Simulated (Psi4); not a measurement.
# UHF/def2-SVP (sweep point 6) run of C2H3Cl+ (SMILES [CH2][CH+]Cl)

What is the vertical ionisation energy of C2H3Cl+ at UHF/def2-SVP (sweep point 6)? 

The calculation is run with Psi4 1.11.

4 further runs of the same task are left out: 4 set aside as unsound or not needed.

## 1. The structure to begin with

C2H3Cl+: 6 atoms, total charge +1, spin state doublet. SMILES: `[CH2][CH+]Cl`. The shape is that of a GFN2-xTB optimisation. This is one conformer, not always the lowest.

Bond lengths: C1–C2 1.367 Å, C2–Cl3 1.667 Å, C1–H4 1.084 Å, C1–H5 1.085 Å, C2–H6 1.089 Å. Angles: C1–C2–Cl3 122.2°, C1–C2–H6 121.4°, Cl3–C2–H6 116.4°, C2–C1–H4 120.4°, C2–C1–H5 122.3°, H4–C1–H5 117.3°.

## 2. A single-point energy at UHF/def2-SVP (sweep point 6)

Input file job.in:

```
memory 1600 MB

molecule geom {
  1 2
  C     -0.84642723     0.01167851    -1.11824543
  C      0.49425787     0.04229207     1.09042867
  Cl     3.60021173    -0.47866763     1.17425692
  H     -2.86839639     0.34221050    -1.10983615
  H      0.04267002    -0.33036192    -2.93291164
  H     -0.42235379     0.41282957     2.89630764
  units au
  symmetry c1
}

set {
  basis         def2-SVP
  reference     uhf
  puream        true
  scf_type      pk
  d_convergence 1e-08
  e_convergence 1e-08
  maxiter       150
}

energy_value, wavefunction = energy('hf', return_wfn=True)
print_variables()
```

Run with:

```sh
$ psi4 -n 1 job.in job.out
```

job.out:

```text
[...]
  Running in c1 symmetry.
[...]
  Nuclear repulsion =   89.877267413172163
[...]
  Multiplicity = 2
[...]
  Nalpha       = 16
  Nbeta        = 15
[...]
    Number of basis functions: 61
[...]
   @UHF iter   1:  -536.35948790000828   -7.30935e-02   4.36508e-03 ADIIS/DIIS
[...]
   @UHF iter  16:  -536.42447758442177   -6.82121e-12   9.74071e-09 DIIS
[...]
   @S^2 Observed:                7.603502033E-01
[...]
    Orbital Energies [Eh]
    ---------------------
    Alpha Occupied:
       1A   -105.082922     2A    -11.624767     3A    -11.570355
       4A    -10.845497     5A     -8.321275     6A     -8.318919
       7A     -8.314993     8A     -1.461343     9A     -1.311263
      10A     -1.071955    11A     -0.951243    12A     -0.903702
      13A     -0.814683    14A     -0.810642    15A     -0.712655
      16A     -0.676960
    Alpha Virtual:
      17A     -0.165354    18A     -0.016590    19A     -0.005474
      20A      0.017861    21A      0.090583    22A      0.188755
      23A      0.267952    24A      0.313271    25A      0.363069
[...]
  @UHF Final Energy:  -536.42447758442177
   => Energetics <=
    Nuclear Repulsion Energy =             89.8772674131721629
    One-Electron Energy =                -907.9570367758592511
    Two-Electron Energy =                 281.6552917782653935
    Total Energy =                       -536.4244775844217656
  UHF NO Occupations:
  HONO-2 :   14  A 1.9989641
  HONO-1 :   15  A 1.9966968
[...]
 Multipole Moments:
 ------------------------------------------------------------------------------------
     Multipole            Electronic (a.u.)      Nuclear  (a.u.)        Total (a.u.)
 ------------------------------------------------------------------------------------
 L = 1.  Multiply by 2.5417464519 to convert [e a0] to [Debye]
 Dipole X            :          3.5302499           -5.2725408           -1.7422909
 Dipole Y            :         -0.4532517            0.6961832            0.2429314
 Dipole Z            :          1.3009749           -1.7783809           -0.4774060
 Magnitude           :                                                    1.8227753
[...]
```

Wall time 2.5 s (1 thread of Intel Xeon 6975P-C (Granite Rapids), shared host); peak memory 0.21 GiB.

## 3. Singlet [C2H3Cl]2+, same level

Input file c2h3cl.inp:

```
memory 1.6 GB

molecule system {
  2 1
  C     -0.84642723     0.01167851    -1.11824543
  C      0.49425787     0.04229207     1.09042867
  Cl     3.60021173    -0.47866763     1.17425692
  H     -2.86839639     0.34221050    -1.10983615
  H      0.04267002    -0.33036192    -2.93291164
  H     -0.42235379     0.41282957     2.89630764
  units au
  symmetry c1
}

set {
  reference rhf
  puream true
  scf_type pk
  d_convergence 1e-08
  e_convergence 1e-08
}

energy("hf/def2-SVP")
print_variables()
```

Run with:

```sh
$ psi4 c2h3cl.inp c2h3cl.out -n 1
```

c2h3cl.out:

```text
[...]
  Running in c1 symmetry.
[...]
  Nuclear repulsion =   89.877267413172163
[...]
  Multiplicity = 1
[...]
  Nalpha       = 15
  Nbeta        = 15
[...]
    Number of basis functions: 61
[...]
   @RHF iter   1:  -535.66742846299258    6.18966e-01   6.09116e-03 ADIIS/DIIS
[...]
   @RHF iter  14:  -535.77902915574623   -8.18545e-12   5.39128e-09 DIIS
[...]
    Orbital Energies [Eh]
    ---------------------
    Doubly Occupied:
       1A   -105.403741     2A    -11.915814     3A    -11.911532
       4A    -11.160523     5A     -8.633520     6A     -8.632149
       7A     -8.629229     8A     -1.738655     9A     -1.582479
      10A     -1.341070    11A     -1.238299    12A     -1.191986
      13A     -1.095814    14A     -1.012209    15A     -0.987399
[...]
  @RHF Final Energy:  -535.77902915574623
   => Energetics <=
    Nuclear Repulsion Energy =             89.8772674131721629
    One-Electron Energy =                -898.3637556840661773
    Two-Electron Energy =                 272.7074591151477421
    Total Energy =                       -535.7790291557462297
[...]
 Multipole Moments:
 ------------------------------------------------------------------------------------
     Multipole            Electronic (a.u.)      Nuclear  (a.u.)        Total (a.u.)
 ------------------------------------------------------------------------------------
 L = 1.  Multiply by 2.5417464519 to convert [e a0] to [Debye]
 Dipole X            :          2.5656909           -5.2725408           -2.7068499
 Dipole Y            :         -0.3569219            0.6961832            0.3392613
 Dipole Z            :          0.7192025           -1.7783809           -1.0591784
 Magnitude           :                                                    2.9264302
[...]
```

It took 2.4 s on 1 thread of Intel Xeon 6975P-C (Granite Rapids), shared host; peak memory 0.21 GiB.

## 4. Results

Level: UHF/def2-SVP (sweep point 6).

| quantity | value |
| --- | --- |
| doublet C2H3Cl+: total energy | -536.42448 Eh |
| doublet C2H3Cl+: HOMO energy (highest over α and β) | -18.42 eV |
| doublet C2H3Cl+: LUMO energy (lowest over α and β) | -7.67 eV |
| doublet C2H3Cl+: ⟨S²⟩ | 0.760 |
| singlet [C2H3Cl]2+: total energy | -535.77903 Eh |
| singlet [C2H3Cl]2+: HOMO energy | -26.87 eV |
| singlet [C2H3Cl]2+: LUMO energy | -16.60 eV |
| singlet [C2H3Cl]2+: HOMO–LUMO gap | 10.27 eV |
| vertical ionisation energy (to the singlet dication) | 17.564 eV |

In words: The vertical ionisation energy comes to 17.56 eV (405 kcal/mol). Only the singlet of the ionised species was computed; a triplet could lie lower.
